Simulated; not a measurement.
Results of LDA (PAW) for cubic perovskite KNbO3 (cubic high-temperature phase).

Settings: plane-wave cutoff 520 eV, 6×6×6 k mesh, perturbation theory, no spin polarisation, scalar-relativistic PAW data made under PBE.

Computed at the level's own relaxed cell.

Harmonic phonon frequencies (cm⁻¹; i marks an imaginary mode; at Γ without the LO shift):

| q point | frequencies |
|---|---|
| Γ | 166i 166i 166i 0 0 0 183 183 183 229 229 229 510 510 510 |
| X | 101i 101i 141 141 160 160 186 254 257 318 318 450 479 479 830 |
| M | 58i 138 157 157 160 255 255 317 317 397 397 429 432 524 877 |
| R | 127 127 127 176 176 176 359 359 359 412 412 412 472 472 910 |

Imaginary modes appear, so the structure is dynamically unstable at this level.

Note: the relaxation could not lower the start's symmetry, so the cell can be a saddle point above a distorted one; the run finds an imaginary mode (166i cm⁻¹), so the cell is a saddle point at this level.
